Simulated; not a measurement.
in.yaml

```yaml
crystal:
  periodic: [false, false, false]
  atoms:
    - {symbol: Mo, position_ang: [0.000000, 0.000000, 0.000000]}
    - {symbol: Ge, position_ang: [0.000000, 0.000000, 2.249600]}
basis:
  gaussian: {orbitals: def2-SVP}
magnetization: {spin_polarized: true, initial_magnetization: 2}
correlation: {method: ccsdt_q, electrons: outside_noble_gas}
```

```sh
$ dft run in.yaml --threads 2 --pin off --events-out ev --progress --plain --max-ram 23808MiB --backend cuda --devices 0, --max-vram 18GiB
```

Log:

```
1037 factors; integrals over basis functions are off by at most 1.4e-7 eV
mean field evaluation 1: about -58298.3905 eV, gradient 9.8e0 eV
mean field evaluation 2: about -58298.5557 eV, gradient 9.7e0 eV
mean field evaluation 4: about -58299.4735 eV, gradient 2.5e0 eV
mean field evaluation 8: about -58299.4745 eV, gradient 1.3e0 eV
mean field evaluation 16: about -58301.4889 eV, gradient 5.4e-3 eV
mean field evaluation 32: about -58301.4866 eV, gradient 7.4e-1 eV
mean field evaluation 64: about -58115.0667 eV, gradient 1.6e2 eV
mean field evaluation 96: about -58298.5408 eV, gradient 2.3e1 eV
mean field evaluation 128: about -58299.8574 eV, gradient 7.9e-2 eV
mean field evaluation 160: about -58299.8586 eV, gradient 3.5e-5 eV
...
cycle  37  -4.94004640 eV  change    2.1e-5 eV  update   1.2e-5
cycle  38  -4.94003025 eV  change    1.6e-5 eV  update   8.1e-6
cycle  39  -4.94001621 eV  change    1.4e-5 eV  update   6.7e-6
cycle  40  -4.94001091 eV  change    5.3e-6 eV  update   4.9e-6
cycle  41  -4.94000583 eV  change    5.1e-6 eV  update   3.7e-6
cycle  42  -4.94000357 eV  change    2.3e-6 eV  update   2.9e-6
cycle  43  -4.93999912 eV  change    4.5e-6 eV  update   2.3e-6
cycle  44  -4.93999698 eV  change    2.1e-6 eV  update   1.6e-6
cycle  45  -4.93999580 eV  change    1.2e-6 eV  update   9.8e-7
cycle  46  -4.93999536 eV  change    4.4e-7 eV  update   6.8e-7
perturbative correction -0.04158368 eV, -0.0015281719 hartree
Total energy: -58307.43055669 eV, -2142.7585507625 hartree
```

Ran on 2 threads of AMD EPYC 7R13 with a shared H100 80 GB, shared host: 17 s wall, 0.87 GiB peak host memory.
